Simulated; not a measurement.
# Yttrium, hcp: HSE06 after PBE

Aim: see what exact exchange does to the levels, and what it costs. Spin polarisation is left out. The cell comes from an earlier PBE relaxation. Exact exchange is dear, so the k-mesh is coarse, and PBE is run on the same mesh for comparison.

Method: DFT, plane waves (420 eV) with PBE-made PAW files, scalar-relativistic; functionals as named at each step, in the unnamed code.

### Step 1. Starting point

It takes space group P6_3/mmc (No. 194, hexagonal). The conventional cell has a = 3.654 Å, b = 3.654 Å, c = 5.699 Å, α = 90.00°, β = 90.00°, γ = 120.00°. Y (site symmetry -6m2) has 12 Y at 3.55 to 3.65 Å as nearest neighbours.

As a file:

```cif
data_structure
_symmetry_space_group_name_H-M 'P6_3/mmc'
_symmetry_Int_Tables_number 194
_cell_length_a 3.6535
_cell_length_b 3.6535
_cell_length_c 5.6989
_cell_angle_alpha 90.000
_cell_angle_beta 90.000
_cell_angle_gamma 120.000
_cell_volume 65.88
loop_
_atom_site_label
_atom_site_type_symbol
_atom_site_symmetry_multiplicity
_atom_site_Wyckoff_symbol
_atom_site_fract_x
_atom_site_fract_y
_atom_site_fract_z
_atom_site_occupancy
Y1 Y 2 c 0.33333 0.66667 0.25000 1
```

### Step 2. PBE on the coarse mesh

The run with PBE.

input.yaml

```yaml
crystal:
  lattice:
    - [3.6535431659, 0.0, 0.0]
    - [-1.826771583, 3.1640611955, 0.0]
    - [0.0, 0.0, 5.6988610213]
  atoms:
    - { symbol: "Y", position: [0.3333333333, 0.6666666667, 0.25] }
    - { symbol: "Y", position: [0.6666666667, 0.3333333333, 0.75] }
hamiltonian:
  xc: pbe
  pseudopotentials:
    kind: paw
    paw:
      "Y": "pseudopotentials/Y.paw"
basis:
  ecutwfc: 420
  fft_grid_basis: typed
kpoints:
  mp_grid: { grid: [5, 5, 3], shift: [0, 0, 0] }
magnetization:
  spin_polarized: false
scf:
  occupations: { method: fermi_dirac, width: 0.1 }
```

Output:

```text
Warning: RAYON_NUM_THREADS=4 ignored (pool sized by the plan → 4); use --threads N
Engine: dft, x86_64-unknown-linux-gnu
Pseudopotentials: kind: paw
Pseudopotential: Y, paw, valence charge 11, recommended cutoff 420 eV (normal), <dir>
Functional definition: PBE
  parameter kappa = 0.804
  parameter beta = 0.06672455060314922
  exchange = pbe_x(kappa = kappa, mu = beta*pi^2/3)
  correlation = pbe_c(beta = beta)
Crystal: 2 atoms, lattice volume = 65.879 Å³
Basis set: ecut = 420 eV, 1255 PW (Γ)
Bands: 15, of which v1, the nominal top of the filled ones, is band 11 counted from 1 (10 counted from 0)
Symmetry: 24 space group operations
Space group: P63/mmc (ITA 194), of the structure as read, at distance tolerance 4.0e-5 Å
k-points: 10 of 75
Non-local potential: Y, projectors of the file, l = 0: 3, l = 1: 2, l = 2: 2, l = 3: 1
PAW form: soft (Blöchl's): semilocal exchange-correlation on the pseudo side does not see the compensation charge
PAW one-centre angular grid: Y, 590 points (default); XC on 64 Gauss nodes
Initial density: superposition of atomic densities (neutral atoms: chi_scale 0, normalization atom), corrected by the library's trained network
Initial wavefunctions: pseudopotential atomic-orbital guess
Functional: x = pbe(κ = 0.804, μ = 0.2195149727645171), c = pbe(β = 0.06672455060314922)
SCF iter   1: F=—  HF=-7697.375337 eV  |F-HF|=—  |Δ(HF+E_count)|=         —  Δρ=2.09e-3  dr2=2.64e-3  ethr=1.77e-3  ⟨swp⟩=4.4  Hψ=659  notcnv=0
preconditioner: auto → Kerker (q_TF=auto, 2.273 Å⁻¹)  [metal: Δε(μ)=0.104 eV  Ē_g=2.502 eV  σ=0.100 eV  W_gap=0.24  n_scr=22 (ndim 8)  ℏωp=11.2 eV  f_vac=0.000  D(μ)=4.87/eV (n_scr^D=54)]
SCF iter   2: F=—  HF=-7697.375347 eV  |F-HF|=—  |Δ(HF+E_count)|=   9.93e-6  Δρ=1.34e-3  dr2=1.18e-3  ethr=1.20e-5  ⟨swp⟩=2.1  Hψ=313  notcnv=0
SCF iter   3: F=—  HF=-7697.375539 eV  |F-HF|=—  |Δ(HF+E_count)|=   1.93e-4  Δρ=2.69e-4  dr2=4.22e-5  ethr=5.37e-6  ⟨swp⟩=2.0  Hψ=180  notcnv=0
SCF iter   4: F=—  HF=-7697.375529 eV  |F-HF|=—  |Δ(HF+E_count)|=   1.02e-5  Δρ=1.39e-4  dr2=7.97e-6  ethr=1.92e-7  ⟨swp⟩=2.6  Hψ=248  notcnv=0
iter 5 did not close the SCF: its close was put off for the readings that it lacked (scf_convergence_deferred on its scf_iter line)
SCF iter   5: F=-7697.375529 eV  HF=-7697.375529 eV  |F-HF|=3.04e-8  |Δ(HF+E_count)|=   4.13e-7  Δρ=1.17e-5  dr2=5.13e-8  ethr=3.62e-8  ⟨swp⟩=2.1  Hψ=246  notcnv=0
SCF iter   6: F=-7697.375529 eV  HF=-7697.375529 eV  |F-HF|=1.04e-10  |Δ(HF+E_count)|=   3.42e-8  Δρ=2.53e-6  dr2=3.05e-9  ethr=2.33e-10  ⟨swp⟩=1.0  Hψ=456  notcnv=0
SCF 1 converged in 6 iterations: F = -7697.375529 eV  dr2 = 3.05e-9
SCF converged after 6 iterations
Free energy (F): -7697.375529 eV
Harris-Foulkes:  -7697.375529 eV  (|F-HF|=1.04e-10)
Internal energy: -7697.225584 eV  (E = F + TS)
E sigma→0 (E₀):  -7697.300556 eV
Entropy (-TS):   -0.149945 eV (-74.972 meV/atom)
Fermi energy:    9.285865 eV
--- Per-component energies (eV) ---
  E_band       = -244.247771
  E_kinetic    = 608.938749
  E_local      = -1231.211565  (includes V_loc(G=0)·N_el)
  E_nonlocal   = 100.252287
  E_hartree    = 390.597418
  E_xc         = -345.715738
  E_vxc        = -396.860663  (∫ρ·V_xc dr)
  E_paw        = -5650.722971  (= ΣΔE_a)
  E_vpaw       = -106.559916  (= ΣTr[D̂ρ^β])
  E_aug_tail   = 0.000007  (compensation charges beyond the density's cutoff)
  E_ewald      = -1569.363772
  E_smearing   = -0.149945  (= −TS)
  E_closure    = 0.000000  (closes the sum)
  Σ components = -7697.375529   (vs F -7697.375529, Δ=0.00e0)
```

Run time: 0.73 s. Hardware: 4 threads of an x86-64 CPU, shared host; peak memory 0.33 GiB.

### Step 3. HSE06 on the coarse mesh

The run with HSE06.

Changes to input.yaml since step 2:

```diff
@@ -9,3 +9,3 @@
 hamiltonian:
-  xc: pbe
+  xc: hse06
   pseudopotentials:
```

Output:

```text
Warning: RAYON_NUM_THREADS=4 ignored (pool sized by the plan → 4); use --threads N
[... 3 set-up lines as earlier in the session ...]
Functional definition: HSE06
  parameter a = 0.25
  parameter omega = 0.11/bohr
  exchange = pbe_x - a*pbe_x_sr(omega) + a*exact_x_sr(omega)
  correlation = pbe_c
Crystal: 2 atoms, lattice volume = 65.879 Å³
Basis set: ecut = 420 eV, 1255 PW (Γ)
Bands: 15, of which v1, the nominal top of the filled ones, is band 11 counted from 1 (10 counted from 0)
[... 2 set-up lines as earlier in the session ...]
k-points: 10 of 75
[... 2 set-up lines as earlier in the session ...]
PAW frozen core: Y, regenerated for the run's functional, and the local potential with it (the file was generated under x = pbe(κ = 0.804, μ = 0.2195149727645171), c = pbe(β = 0.06672455060314922))
[... 3 set-up lines as earlier in the session ...]
Functional: x = pbe(κ = 0.804, μ = 0.2195149727645171), c = pbe(β = 0.06672455060314922), warm-up for x = pbe(κ = 0.804, μ = 0.2195149727645171) + 0.25 (exact − pbe) at short range (hse, ω = 0.20786987370883472 Å⁻¹), c = pbe(β = 0.06672455060314922); HSE06 as pw.x's `hse` composes it (authors' and Libxc's form: `xc: wpbeh`)
SCF iter   1: F=—  HF=-7697.375105 eV  |F-HF|=—  |Δ(HF+E_count)|=         —  Δρ=2.23e-3  dr2=3.18e-3  ethr=1.77e-3  ⟨swp⟩=5.3  Hψ=604  notcnv=0
preconditioner: auto → Kerker (q_TF=auto, 2.273 Å⁻¹)  [metal: Δε(μ)=0.103 eV  Ē_g=2.506 eV  σ=0.100 eV  W_gap=0.24  n_scr=22 (ndim 8)  ℏωp=11.2 eV  f_vac=0.000  D(μ)=4.87/eV (n_scr^D=54)]
SCF iter   2: F=—  HF=-7697.375638 eV  |F-HF|=—  |Δ(HF+E_count)|=   5.33e-4  Δρ=1.40e-3  dr2=1.39e-3  ethr=1.45e-5  ⟨swp⟩=3.1  Hψ=305  notcnv=0
iter 3 solved again at ethr=1.01e-7 eV; its pass at ethr=6.32e-6 eV (dr2=2.22e-5 eV) is discarded
SCF iter   3: F=—  HF=-7697.375725 eV  |F-HF|=—  |Δ(HF+E_count)|=   8.74e-5  Δρ=2.70e-4  dr2=2.72e-5  ethr=1.01e-7  ⟨swp⟩=4.6  Hψ=701  notcnv=0
eigensolver tolerance schedule calibrated: the retry pair's looser diagonalisation under-reported the residual by θ = 0.18 (0.10/decade); ethr = c·dr2/N_el runs at the constant in force after the calibration composes with the one it found (an armed cap, an earlier calibration), c = 9.6e-2
SCF iter   4: F=—  HF=-7697.375722 eV  |F-HF|=—  |Δ(HF+E_count)|=   2.68e-6  Δρ=1.05e-4  dr2=5.40e-6  ethr=1.01e-7  ⟨swp⟩=3.0  Hψ=383  notcnv=0
SCF iter   5: F=—  HF=-7697.375721 eV  |F-HF|=—  |Δ(HF+E_count)|=   1.54e-6  Δρ=2.33e-5  dr2=2.21e-7  ethr=2.36e-8  ⟨swp⟩=3.0  Hψ=321  notcnv=0
SCF iter   6: F=—  HF=-7697.375721 eV  |F-HF|=—  |Δ(HF+E_count)|=   8.18e-9  Δρ=2.01e-6  dr2=2.07e-9  ethr=9.67e-10  ⟨swp⟩=3.8  Hψ=383  notcnv=0
SCF iter   7: F=-7697.375721 eV  HF=-7697.375721 eV  |F-HF|=1.36e-11  |Δ(HF+E_count)|=   1.65e-9  Δρ=4.07e-7  dr2=9.69e-11  ethr=9.03e-12  ⟨swp⟩=4.9  Hψ=376  notcnv=0
SCF 1 converged in 7 iterations: F = -7697.375721 eV  dr2 = 9.69e-11
Initial density: handed on by an earlier stage of this run
Initial wavefunctions: those handed on with the density
Functional: x = pbe(κ = 0.804, μ = 0.2195149727645171) + 0.25 (exact − pbe) at short range (hse, ω = 0.20786987370883472 Å⁻¹), c = pbe(β = 0.06672455060314922); HSE06 as pw.x's `hse` composes it (authors' and Libxc's form: `xc: wpbeh`)
Exchange kernel: α = 0.2500, screened, ω = 0.2079 Å⁻¹, Wigner–Seitz truncation, v(0) = 1040.8293 eV·Å³, q-mesh 5×5×3, nearest image of the exchange supercell L = 17.10 Å, pair-density grid 15×15×24, without the augmentation charges, whose exchange is taken in its separable form by FFT convolution over the k-point mesh (sized by the pseudopotential files, 24×24×40 at the most), smooth part of the exact exchange by density-matrix convolution
Frozen-core exchange: fock
iter 1 solved again at ethr=8.27e-5 eV; its pass at ethr=1.00e-1 eV (dr2=1.89e-2 eV) is discarded
SCF iter   1: F=—  HF=-7702.085496 eV  |F-HF|=—  |Δ(HF+E_count)|=         —  Δρ=4.46e-3  dr2=2.23e-2  ethr=8.27e-5  ⟨swp⟩=4.0  Hψ=696  notcnv=0
preconditioner: auto → Kerker (q_TF=auto, 2.273 Å⁻¹)  [metal: Δε(μ)=0.201 eV  Ē_g=3.116 eV  σ=0.100 eV  W_gap=0.45  n_scr=22 (ndim 8)  ℏωp=11.2 eV  f_vac=0.000  D(μ)=4.05/eV (n_scr^D=36)]
SCF iter   2: F=—  HF=-7702.080083 eV  |F-HF|=—  |Δ(HF+E_count)|=   5.41e-3  Δρ=2.88e-3  dr2=1.07e-2  ethr=8.27e-5  ⟨swp⟩=2.0  Hψ=268  notcnv=0
SCF iter   3: F=—  HF=-7702.076428 eV  |F-HF|=—  |Δ(HF+E_count)|=   3.66e-3  Δρ=5.25e-4  dr2=2.66e-3  ethr=3.78e-5  ⟨swp⟩=3.0  Hψ=349  notcnv=0
SCF iter   4: F=—  HF=-7702.091258 eV  |F-HF|=—  |Δ(HF+E_count)|=   1.48e-2  Δρ=8.57e-4  dr2=7.94e-4  ethr=4.87e-7  ⟨swp⟩=5.3  Hψ=461  notcnv=0
SCF iter   5: F=—  HF=-7702.090985 eV  |F-HF|=—  |Δ(HF+E_count)|=   2.73e-4  Δρ=1.21e-4  dr2=1.33e-4  ethr=4.87e-7  ⟨swp⟩=4.0  Hψ=405  notcnv=0
SCF iter   6: F=—  HF=-7702.091697 eV  |F-HF|=—  |Δ(HF+E_count)|=   7.12e-4  Δρ=2.09e-4  dr2=3.58e-5  ethr=4.47e-8  ⟨swp⟩=5.1  Hψ=489  notcnv=0
SCF iter   7: F=-7702.091686 eV  HF=-7702.091686 eV  |F-HF|=2.72e-7  |Δ(HF+E_count)|=   1.04e-5  Δρ=2.31e-5  dr2=6.79e-6  ethr=4.47e-8  ⟨swp⟩=3.8  Hψ=318  notcnv=0
SCF 2 stopped early in 7 iterations: F = -7702.091686 eV  dr2 = 6.79e-6
hybrid outer 1: dexx = +1.915e-2 eV, tail = 3.06e-5 eV
Exchange kernel: α = 0.2500, screened, ω = 0.2079 Å⁻¹, Wigner–Seitz truncation, v(0) = 1040.8293 eV·Å³, q-mesh 5×5×3, nearest image of the exchange supercell L = 17.10 Å, pair-density grid 15×15×24, without the augmentation charges, whose exchange is taken in its separable form by FFT convolution over the k-point mesh (sized by the pseudopotential files, 24×24×40 at the most), smooth part of the exact exchange by density-matrix convolution
Frozen-core exchange: fock
SCF iter   1: F=—  HF=-7702.091733 eV  |F-HF|=—  |Δ(HF+E_count)|=         —  Δρ=7.40e-5  dr2=2.81e-6  ethr=6.96e-7  ⟨swp⟩=4.0  Hψ=387  notcnv=0
preconditioner: auto → Kerker (q_TF=auto, 2.273 Å⁻¹)  [metal: Δε(μ)=0.200 eV  Ē_g=3.120 eV  σ=0.100 eV  W_gap=0.44  n_scr=22 (ndim 8)  ℏωp=11.2 eV  f_vac=0.000  D(μ)=3.96/eV (n_scr^D=34)]
iter 2 solved again at ethr=2.74e-10 eV; its pass at ethr=9.23e-9 eV (dr2=6.02e-8 eV) is discarded
SCF iter   2: F=—  HF=-7702.091733 eV  |F-HF|=—  |Δ(HF+E_count)|=   6.77e-7  Δρ=2.05e-5  dr2=4.88e-7  ethr=2.74e-10  ⟨swp⟩=3.3  Hψ=611  notcnv=0
SCF iter   3: F=—  HF=-7702.091735 eV  |F-HF|=—  |Δ(HF+E_count)|=   2.39e-6  Δρ=1.19e-5  dr2=1.16e-7  ethr=2.73e-10  ⟨swp⟩=4.8  Hψ=460  notcnv=0
SCF iter   4: F=-7702.091735 eV  HF=-7702.091735 eV  |F-HF|=6.39e-10  |Δ(HF+E_count)|=   2.42e-8  Δρ=1.19e-6  dr2=3.65e-8  ethr=2.73e-10  ⟨swp⟩=3.1  Hψ=310  notcnv=0
SCF 3 converged in 4 iterations: F = -7702.091735 eV  dr2 = 3.65e-8
hybrid outer 2: dexx = +3.261e-6 eV, tail = 8.31e-8 eV, Δε = 2.81e-3 eV (about 1.52e-4 eV left of the loop's levels)
hybrid SCF converged: 2 outer / 11 inner (+7 warm-up), last move |dexx| = 3.26e-6 eV, tail = 8.31e-8 eV
Stability not checked: this state was not tested for a lower state beside it, because the functional holds exact exchange (a hybrid, or Hartree-Fock), whose exchange loop this test does not read (fock_operator; see scf.lower_state_search)
Free energy (F): -7702.091735 eV
Frozen-core exchange: fock
Harris-Foulkes:  -7702.091735 eV  (|F-HF|=6.39e-10)
Internal energy: -7701.965874 eV  (E = F + TS)
E sigma→0 (E₀):  -7702.028805 eV
Entropy (-TS):   -0.125861 eV (-62.931 meV/atom)
Fermi energy:    9.318444 eV
--- Per-component energies (eV) ---
  E_band       = -282.292857
  E_kinetic    = 606.951400
  E_local      = -1224.713758  (includes V_loc(G=0)·N_el)
  E_nonlocal   = 99.631591
  E_hartree    = 386.628022
  E_xc         = -276.459691
  E_vxc        = -315.011503  (∫ρ·V_xc dr)
  E_exx        = -52.689095  (= α·E_x^exact, valence–valence)
  E_paw        = -5671.189389  (= ΣΔE_a)
  E_vpaw       = -117.028116  (= ΣTr[D̂ρ^β])
  E_aug_tail   = 0.000007  (compensation charges beyond the density's cutoff)
  E_ewald      = -1569.363772
  E_core_change = -0.761189  (= ΣΔE_core)
  E_smearing   = -0.125861  (= −TS)
  E_closure    = -0.000000  (closes the sum)
  Σ components = -7702.091735   (vs F -7702.091735, Δ=0.00e0)
--- Band table (eV; the first three rows and the last of 10) ---
  k-point 0: bands = ["-36.6642", "-36.5808", "-15.6480", "-15.0998", "-15.0998", "-15.0051", "-15.0051", "-14.9867", "3.7860", "7.2720", "10.1412", "11.6544", "11.6544", "12.0436"]
  k-point 1: bands = ["-36.6434", "-36.6017", "-15.4927", "-15.1623", "-15.0762", "-15.0762", "-15.0288", "-15.0288", "4.5890", "6.3884", "10.1976", "11.3010", "11.4749", "11.4749"]
  k-point 2: bands = ["-36.6440", "-36.5749", "-15.5716", "-15.2399", "-15.1491", "-15.1447", "-15.0229", "-15.0223", "4.6926", "8.0196", "9.4629", "10.2942", "11.5397", "11.9497"]
  k-point 9: bands = ["-36.5859", "-36.5776", "-15.5289", "-15.4798", "-15.3144", "-15.2171", "-15.1408", "-15.0904", "7.9381", "8.3226", "9.1859", "9.2197", "10.2715", "10.4085"]
  guard bands above this table: 1 of the run's 15 bands, where the rule asks 2: the bands that hold charge and the lowest empty level above them stay in the table. The solve was not asked for them (output.publish_guard_bands: true or output.eigenvalues: true publishes all)
```

It took 12 s on 4 threads of an x86-64 CPU, shared host; peak memory 0.98 GiB.

### Step 4. Side by side

| functional | gap on the mesh | Fermi energy (eV) | SCF cycles | exchange loops | CPU time |
| --- | --- | --- | --- | --- | --- |
| PBE | none (levels filled in part) | 9.286 | 6 | - | 1.2 s |
| HSE06 | none (levels filled in part) | 9.318 | 18 | 2 | 25 s |

### Step 5. Summary of results

| quantity | value |
| --- | --- |
| PBE: gap | none (levels filled in part) |
| HSE06: gap | none (levels filled in part) |
| HSE06: SCF cycles, exchange loops | 18, 2 |
| HSE06: CPU time over that of PBE | 21 |

Both PBE and HSE06 leave levels filled in part. HSE06 cost 21 times the CPU time of PBE. HSE06 needed 2 outer loops of the exchange operator. Absolute energies differ from functional to functional, by eV per atom at times, and say nothing by themselves.
